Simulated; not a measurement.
**Structure relaxation of Cd3Ru**

Method: DFT PBE, scalar-relativistic, plane waves, PAW. Cutoff 420 eV, Γ-centred k mesh, Gaussian smearing, no spin polarisation in the final step.

The start puts Cd3Ru on the A15 structure type (Pm-3n, No. 223), with Ru in place of Si, Cd in place of Cr, at a guessed volume.

```
CELL_PARAMETERS angstrom
5.59597 0.00000 0.00000
0.00000 5.59597 0.00000
0.00000 0.00000 5.59597
ATOMIC_POSITIONS crystal
Cd 0.00000 0.50000 0.25000
Cd 0.00000 0.50000 0.75000
Cd 0.25000 0.00000 0.50000
Cd 0.75000 0.00000 0.50000
Cd 0.50000 0.75000 0.00000
Cd 0.50000 0.25000 0.00000
Ru 0.00000 0.00000 0.00000
Ru 0.50000 0.50000 0.50000
```

Cell and atoms relax at zero pressure; the relaxation can't lower the symmetry of the start. After a coarse first stage the cell is made exact in the group found at 0.06 Å.

The zero of energy is the elements' standard structures at the same level; no fitted shifts are applied.

**Question.** Describe the relaxed structure.

**Answer.** It keeps Pm-3n (No. 223). The result has the A15 structure. Conventional cell: a = 5.354 Å. Cd has 2 Cd at 2.68 Å, 4 Ru at 2.99 Å and 8 Cd at 3.28 Å; Ru has 12 Cd at 2.99 Å.

```
Cd Ru
1.0
     5.35443    0.00000    0.00000
     0.00000    5.35443    0.00000
     0.00000    0.00000    5.35443
Cd Ru
6 2
Direct
  0.00000 0.50000 0.25000
  0.00000 0.50000 0.75000
  0.25000 0.00000 0.50000
  0.75000 0.00000 0.50000
  0.50000 0.75000 0.00000
  0.50000 0.25000 0.00000
  0.00000 0.00000 0.00000
  0.50000 0.50000 0.50000
```

**Question.** What are its volume, energy, density and gap?

**Answer.** The volume per atom is 19.19 Å³ and the density is 9.48 g/cm³. The energy over the elements is 0.37 eV/atom and the gap on the 8×8×8 mesh is 0 eV (a metal).

The final run used a 8×8×8 mesh on its 8-atom cell and 0.10 eV smearing. The k mesh leaves about 4 meV/atom of noise in metals. Symmetry constrained the relaxation, so the result can be a saddle point. The steps took roughly 2.5 core-minutes in all.